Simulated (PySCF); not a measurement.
**Vertical ionisation from total energies**

System: C2F3N (SMILES N#CC(F)(F)F), singlet, geometry from GFN2-xTB. Level: HF/def2-SV(P) in PySCF. Sums are taken with unrounded values, so a last digit can differ.

Total energies at one geometry, open shells unrestricted:

| state | E (Eh) |
|---|---|
| charge +0, multiplicity 1 | -428.13298 |
| charge +1, multiplicity 2 | -427.64799 |
| charge +0, multiplicity 3 | -427.89095 |

The neutral's highest filled level lies at -14.76 eV.

### Question
Work out the vertical ionisation energy, the singlet-triplet gap and compare with the orbital energy.

### Answer
IP = E(+1) - E(0) = 0.48498 Eh × 27.2114 eV/Eh = 13.20 eV. The triplet reached here lies 0.24202 Eh = 6.59 eV above the singlet; it is one of several π→π* triplets and need not be the lowest, so the lowest gap at this level may be smaller. The orbital estimate -ε(HOMO) = 14.76 eV lies 1.57 eV above this method's own energy difference, as frozen orbitals leave out the cation's relaxation. All are values of this method in this basis, for the states on which the SCF converged; none is measured.
